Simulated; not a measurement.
Born–Oppenheimer molecular dynamics of CH5B (7 atoms, charge 0, multiplicity 1). It starts from a relaxed structure.

Level of theory: RKS PBE0/def2-TZVP.

```json
{
 "ensemble": "NVE (velocity Verlet)",
 "time step": "0.25 fs",
 "steps asked": "100",
 "starting velocities drawn for": "300 K",
 "seed": "566767"
}
```

Frames 0.25 fs apart, positions in Å, forces in eV/Å.

Velocities at 5 fs (Å/ps):

```
B 0.90 -0.05 -2.36
C 3.20 1.80 -0.16
H -34.85 -6.70 8.68
H -0.35 2.21 0.72
H -4.32 -12.53 4.71
H -14.93 -2.00 4.29
H 6.72 -1.96 8.80
```

```xyz
7
Properties=species:S:1:pos:R:3:forces:R:3 time_fs=5 energy_less_start_eV=0.082 T=173
B 0.002 -0.017 0.018 0.19 0.21 -0.32
C -0.008 -0.071 1.577 -0.16 0.83 -0.24
H -0.997 -0.317 1.979 0.34 -0.49 0.14
H 0.851 -0.578 2.014 -0.26 -0.31 0.20
H 0.100 0.980 1.936 0.11 -0.16 -0.40
H 1.058 -0.115 -0.625 -0.79 0.04 0.43
H -1.051 0.182 -0.579 0.58 -0.12 0.19
7
Properties=species:S:1:pos:R:3:forces:R:3 time_fs=5.25 energy_less_start_eV=0.080 T=176
B 0.002 -0.017 0.018 0.16 0.20 -0.23
C -0.007 -0.070 1.577 -0.45 0.70 -0.18
H -1.006 -0.319 1.981 0.62 -0.42 0.03
H 0.851 -0.578 2.014 -0.25 -0.33 0.21
H 0.098 0.976 1.938 0.11 -0.08 -0.37
H 1.054 -0.115 -0.624 -0.72 0.03 0.38
H -1.049 0.182 -0.577 0.53 -0.11 0.16
7
Properties=species:S:1:pos:R:3:forces:R:3 time_fs=5.5 energy_less_start_eV=0.081 T=175
B 0.002 -0.017 0.017 0.13 0.19 -0.14
C -0.006 -0.070 1.577 -0.72 0.56 -0.12
H -1.014 -0.321 1.984 0.87 -0.35 -0.08
H 0.851 -0.578 2.014 -0.24 -0.34 0.22
H 0.098 0.973 1.938 0.12 0.02 -0.33
H 1.050 -0.116 -0.622 -0.63 0.02 0.33
H -1.047 0.181 -0.574 0.48 -0.09 0.12
7
Properties=species:S:1:pos:R:3:forces:R:3 time_fs=5.75 energy_less_start_eV=0.084 T=170
B 0.002 -0.017 0.016 0.10 0.18 -0.04
C -0.005 -0.069 1.577 -0.96 0.42 -0.08
H -1.022 -0.323 1.986 1.10 -0.29 -0.17
H 0.850 -0.578 2.015 -0.23 -0.36 0.23
H 0.097 0.970 1.939 0.12 0.11 -0.30
H 1.045 -0.116 -0.621 -0.54 0.01 0.28
H -1.044 0.180 -0.572 0.42 -0.08 0.08
7
Properties=species:S:1:pos:R:3:forces:R:3 time_fs=6 energy_less_start_eV=0.089 T=163
B 0.003 -0.017 0.016 0.06 0.18 0.07
C -0.005 -0.069 1.577 -1.17 0.28 -0.04
H -1.029 -0.326 1.988 1.30 -0.23 -0.25
H 0.850 -0.578 2.015 -0.22 -0.37 0.23
H 0.096 0.967 1.939 0.13 0.21 -0.26
H 1.040 -0.117 -0.619 -0.44 0.00 0.22
H -1.042 0.180 -0.569 0.35 -0.06 0.04
7
Properties=species:S:1:pos:R:3:forces:R:3 time_fs=6.25 energy_less_start_eV=0.096 T=153
B 0.003 -0.017 0.015 0.02 0.17 0.18
C -0.004 -0.068 1.577 -1.35 0.14 -0.02
H -1.035 -0.329 1.990 1.47 -0.18 -0.32
H 0.849 -0.578 2.016 -0.21 -0.37 0.23
H 0.095 0.964 1.940 0.13 0.31 -0.23
H 1.034 -0.117 -0.617 -0.33 -0.01 0.15
H -1.039 0.179 -0.567 0.27 -0.05 0.00
7
Properties=species:S:1:pos:R:3:forces:R:3 time_fs=6.5 energy_less_start_eV=0.103 T=141
B 0.003 -0.017 0.014 -0.03 0.16 0.30
C -0.003 -0.068 1.576 -1.51 0.01 0.00
H -1.040 -0.331 1.992 1.62 -0.14 -0.39
H 0.848 -0.579 2.017 -0.20 -0.38 0.23
H 0.094 0.961 1.940 0.13 0.40 -0.19
H 1.029 -0.117 -0.615 -0.21 -0.02 0.09
H -1.036 0.178 -0.564 0.20 -0.03 -0.04
7
Properties=species:S:1:pos:R:3:forces:R:3 time_fs=6.75 energy_less_start_eV=0.111 T=129
B 0.003 -0.017 0.014 -0.07 0.15 0.43
C -0.003 -0.067 1.576 -1.63 -0.12 0.01
H -1.045 -0.334 1.993 1.73 -0.09 -0.44
H 0.847 -0.580 2.018 -0.20 -0.38 0.22
H 0.094 0.958 1.940 0.14 0.49 -0.15
H 1.023 -0.118 -0.613 -0.09 -0.03 0.01
H -1.032 0.177 -0.562 0.12 -0.01 -0.09
7
Properties=species:S:1:pos:R:3:forces:R:3 time_fs=7 energy_less_start_eV=0.119 T=117
B 0.004 -0.017 0.013 -0.12 0.14 0.55
C -0.003 -0.066 1.576 -1.72 -0.24 0.02
H -1.048 -0.337 1.994 1.82 -0.05 -0.48
H 0.846 -0.581 2.019 -0.19 -0.37 0.22
H 0.093 0.956 1.940 0.14 0.57 -0.12
H 1.017 -0.118 -0.611 0.04 -0.04 -0.06
H -1.029 0.177 -0.559 0.03 0.00 -0.13
7
Properties=species:S:1:pos:R:3:forces:R:3 time_fs=7.25 energy_less_start_eV=0.126 T=106
B 0.004 -0.017 0.013 -0.17 0.13 0.68
C -0.002 -0.066 1.576 -1.79 -0.35 0.03
H -1.051 -0.340 1.995 1.89 -0.02 -0.51
H 0.845 -0.582 2.021 -0.19 -0.36 0.21
H 0.093 0.954 1.940 0.14 0.64 -0.08
H 1.012 -0.119 -0.609 0.17 -0.06 -0.14
H -1.026 0.176 -0.557 -0.05 0.02 -0.18
7
Properties=species:S:1:pos:R:3:forces:R:3 time_fs=7.5 energy_less_start_eV=0.132 T=96
B 0.004 -0.017 0.012 -0.22 0.12 0.81
C -0.002 -0.065 1.576 -1.83 -0.45 0.03
H -1.052 -0.343 1.996 1.93 0.01 -0.54
H 0.844 -0.583 2.022 -0.19 -0.35 0.19
H 0.092 0.952 1.940 0.14 0.70 -0.06
H 1.006 -0.119 -0.607 0.31 -0.07 -0.21
H -1.023 0.175 -0.555 -0.14 0.04 -0.23
7
Properties=species:S:1:pos:R:3:forces:R:3 time_fs=7.75 energy_less_start_eV=0.137 T=89
B 0.004 -0.017 0.012 -0.26 0.11 0.93
C -0.002 -0.065 1.576 -1.84 -0.54 0.03
H -1.052 -0.345 1.996 1.94 0.03 -0.55
H 0.842 -0.585 2.024 -0.20 -0.33 0.18
H 0.092 0.951 1.939 0.15 0.75 -0.03
H 1.000 -0.120 -0.605 0.44 -0.08 -0.29
H -1.020 0.174 -0.553 -0.22 0.06 -0.27
```

Of the whole run (25 fs, mean temperature of the second half 145 K): The conserved energy stayed within 0.094 meV per atom of its start (net change 0.049 meV per atom), so the integration is sound. A run of 0.025 ps of so small a system gives no equilibrium averages.

Time of the run: 80 s on 2 threads of Arm Neoverse V1 (shared host), peak memory 0.12 GiB.
